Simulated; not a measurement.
Input:

```yaml
crystal:
  periodic: [false, false, false]
  atoms:
    - { symbol: B, position_ang: [0.0, 0.0, 0.0] }
    - { symbol: Cl, position_ang: [0.0, 0.0, 2.11] }
    - { symbol: H, position_ang: [1.0305, 0.0, -0.595] }
    - { symbol: H, position_ang: [-1.0305, 0.0, -0.595] }
    - { symbol: Cl, position_ang: [0.0, 0.0, 4.45] }
magnetization:
  spin_polarized: true
  initial_magnetization: 1
basis:
  gaussian: { orbitals: def2-SVP }
hamiltonian:
  xc: pbe
  dispersion: d4
relax:
  f_tol: 0.15
  max_steps: 25
  restrain:
    - { distance: [1, 4], at: 3.24, k: 30.0 }
    - { distance: [0, 1], at: 1.86, k: 30.0 }
```

Run as:

```bash
$ dft run input.yaml --threads 1 --pin off --max-ram 2048MiB --backend cpu --events-out ev --progress --plain --runs-dir out
```

Hardware: 1 thread of Arm Neoverse V1, with other jobs on the host.

**Question.** Roughly how long does this run take, and how much memory?

**Answer.** 38 s, with a peak of 0.14 GiB, for 6 ionic steps.
